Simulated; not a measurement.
in.yaml

```yaml
crystal:
  periodic: [false, false, false]
  atoms:
    - {symbol: N, position_ang: [0.000000, 0.000000, 0.598418]}
    - {symbol: O, position_ang: [0.000000, 0.000000, -0.663532]}
    - {symbol: H, position_ang: [0.000000, 0.876220, 1.108323]}
    - {symbol: H, position_ang: [0.000000, -0.876220, 1.108323]}
basis:
  gaussian: {orbitals: cc-pVDZ}
magnetization: {spin_polarized: true, initial_magnetization: 1}
correlation: {method: bccd_t, electrons: outside_noble_gas, diis_vectors: 4}
symmetry: c1
output: {forces: true}
```

```sh
$ dft run in.yaml --threads 1 --pin off --events-out ev --progress --plain --max-ram 2393MiB
```

Question: How does this run end?

Answer: Refused. The input was made wrong on purpose (unknown input key), so the run isn't a sound calculation of what was asked.
```
Error: YAML parse error: error: line 12 column 1: unknown field `symmetry`, expected one of crystal, accuracy, basis, kpoints, hamiltonian, magnetization, projection, total_charge, correlation, batch, efield, external_charges, scf, relax, neb, saddle, md, ramp, phonons, dielectric, real_time, elastic, magnetic_configurations, gw, evaluate, workflow, output, checkpoint, execution
  --> <input>:12:1
   |
10 | magnetization: {spin_polarized: true, initial_magnetization: 1}
11 | correlation: {method: bccd_t, electrons: outside_noble_gas, diis_…
12 | symmetry: c1
   | ^ unknown field `symmetry`, expected one of crystal, accuracy, basis, kpoints, hamiltonian, magnetization, projection, total_charge, correlation, batch, efield, external_charges, scf, relax, neb, saddle, md, ramp, phonons, dielectric, real_time, elastic, magnetic_configurations, gw, evaluate, workflow, output, checkpoint, execution
13 | output: {forces: true}
   |
```

Run time: the BCCD(T)/cc-pVDZ run behind this (4 atoms in its input) lasted 0.03 s of wall time on one thread of Intel Xeon Platinum 8259CL. The host was shared, and the program was a development build.
